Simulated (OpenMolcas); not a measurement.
**BHF2 (SMILES FBF): a chain of runs**

We compute the energy (HF/ANO-S-VDZ), then the excited states (CIS(18,26)/ANO-S-VDZ) of BHF2. 

Program for the calculation: OpenMolcas 26.06.

**1. The system as given**

BHF2: 4 atoms, total charge 0, spin state singlet. As SMILES, `FBF`. Geometry: relaxed at PBE0-D4/def2-TZVP.

Bond lengths: F1–B2 1.313 Å, B2–F3 1.313 Å, B2–H4 1.191 Å. Angles: F1–B2–F3 118.1°, F1–B2–H4 121.0°, F3–B2–H4 121.0°.

**2. The energy at HF/ANO-S-VDZ (run 1)**

File geom.xyz:

```xyz
4

F      1.154300     0.456900    -0.361900
B     -0.001900    -0.031000     0.025200
F     -1.095400     0.528700    -0.438900
H     -0.057000    -0.954600     0.775600
```

File step1.inp:

```
* BF2H Hartree-Fock
>>> EXPORT MOLCAS_PRINT=2

&GATEWAY
  Coord
  geom.xyz
  Basis
  ANO-S-VDZ
  Group
  NoSym

&SEWARD

&SCF
  PrOrbitals
  1 1
```

Run with:

```
$ export MOLCAS_MEM=1860
$ pymolcas step1.inp > step1.log
```

The program printed (excerpt; [...] marks lines left out):

```text
--- Start Module: gateway ---
[...]
--- Stop Module: gateway /rc=_RC_ALL_IS_WELL_ ---
--- Start Module: seward ---
[...]
      Basis functions           29
--- Stop Module: seward /rc=_RC_ALL_IS_WELL_ ---
--- Start Module: scf ---
[...]
       Convergence after  10 Iterations
[...]
::    Total SCF energy                               -224.2050979598
[...]
      Total spin, S                                     0.0000000000
[...]
      Total electronic charge=   24.000000
      Total            charge=   -0.000000
[...]
      Dipole Moment (debye):
      Origin of the operator (angstrom)=    0.0208    0.3483   -0.2830
                   X= -7.9911E-02               Y= -1.3272E+00               Z=  1.0784E+00           Total=  1.7120E+00
      Quadrupole Moment (debye*angstrom):
[...]
--- Stop Module: scf /rc=_RC_ALL_IS_WELL_ ---
[...]
```

Wall time 1.3 s (1 thread of Intel Xeon 6975P-C (Granite Rapids), shared host); peak memory 0.37 GiB.

**3. The excited states at CIS(18,26)/ANO-S-VDZ (run 2)**

geom.xyz is that of step 2.

File step2.inp:

```
* BF2H CI singles
&GATEWAY
Coord=geom.xyz
Basis=ANO-S-VDZ
Group=NoSym
&SEWARD
&RASSCF
FileOrb=$CurrDir/step1.ScfOrb
Spin=1
Nactel=18 1 1
Inactive=3
Ras1=9
Ras2=0
Ras3=17
CIRoot=3 3 1
OrbListing=Nothing
CIOnly
&RASSI
NrOfJobIphs=1 all
```

Run with:

```
$ export MOLCAS_MEM=1860
$ pymolcas step2.inp > step2.log
```

The program printed (excerpt; [...] marks lines left out):

```text
[...]
      Basis functions           29
[...]
      Number of active orbitals                 26
[...]
      Spin quantum number                      0.0
[...]
      Active orbitals                           26
[...]
      Number of CSFs                           154
[...]
      Number of root(s) required                 3
[...]
      printout of CI-coefficients larger than  0.05 for root  1
      energy=    -224.205098
      conf/sym  11111111111111111111111111     Coeff  Weight
             1  22222222200000000000000000   1.00000 1.00000
[...]
      Natural orbitals and occupation numbers for root  1
      sym 1:   2.000000   2.000000   2.000000   2.000000   2.000000   2.000000   2.000000   2.000000   2.000000   0.000000
              -0.000000  -0.000000   0.000000  -0.000000  -0.000000  -0.000000  -0.000000  -0.000000  -0.000000   0.000000
              -0.000000  -0.000000  -0.000000  -0.000000  -0.000000  -0.000000
      Natural orbitals and occupation numbers for root  2
      sym 1:   2.000000   2.000000   1.999585   1.999000   1.997699   1.998848   1.999623   2.000000   1.005246   0.994754
              -0.000000   0.000377   0.000415   0.000000   0.001152  -0.000000  -0.000000  -0.000000   0.000000   0.002301
               0.001000  -0.000000  -0.000000  -0.000000   0.000000   0.000000
      Natural orbitals and occupation numbers for root  3
      sym 1:   2.000000   1.999922   2.000000   1.992961   1.999994   1.999980   1.999956   1.007187   2.000000   0.992813
              -0.000000   0.000020   0.000078  -0.000000  -0.000000   0.000000   0.000000   0.000044  -0.000000   0.007039
               0.000006  -0.000000  -0.000000   0.000000  -0.000000  -0.000000
[...]
::    RASSCF root number  1 Total energy:   -224.20509796
::    RASSCF root number  2 Total energy:   -223.84409261
::    RASSCF root number  3 Total energy:   -223.75907363
[...]
::    RASSI State    1     Total energy:    -224.20509795983884
::    RASSI State    2     Total energy:    -223.84409261110295
::    RASSI State    3     Total energy:    -223.75907362680593
[...]
  SPIN-FREE ENERGIES:
  (Shifted by EMIN (a.u.) =       -224.2050979598)
 SF State       Relative EMIN(au)   Rel lowest level(eV)    D:o, cm**(-1)
     1             0.0000000000        0.0000000000              0.0000
     2             0.3610053487        9.8234559813          79231.5158
     3             0.4460243330       12.1369404013          97891.0261
[...]
```

It took 10 s on 1 thread of Intel Xeon 6975P-C (Granite Rapids), shared host; peak memory 0.37 GiB.

The roots found:

| excited state | energy (eV) | strength |
| --- | --- | --- |
| 1 | 9.823 | 0.0721 |
| 2 | 12.137 | 0.0000 |

**4. Summary of results**

| quantity | value |
| --- | --- |
| run 1, HF/ANO-S-VDZ: total energy | -224.20510 Eh |
| run 1, HF/ANO-S-VDZ: dipole moment | 1.71 D |
| run 1, HF/ANO-S-VDZ: HOMO energy | -15.91 eV |
| run 1, HF/ANO-S-VDZ: LUMO energy | 1.71 eV |
| run 1, HF/ANO-S-VDZ: HOMO–LUMO gap | 17.61 eV |
| run 2, CIS(18,26)/ANO-S-VDZ: ground-state or mean-field energy | -224.20510 Eh |
| run 2, CIS(18,26)/ANO-S-VDZ: dipole moment (CI density) | 1.71 D |
| run 2, CIS(18,26)/ANO-S-VDZ: lowest excitation energy within this active space | 9.82 eV |

**Reading.** The brightest of the 2 transitions from the ground state lies at 9.82 eV (126 nm, f = 0.072). The basis has no diffuse functions, so Rydberg states are missing or pushed up, and the true lowest state may lie lower.
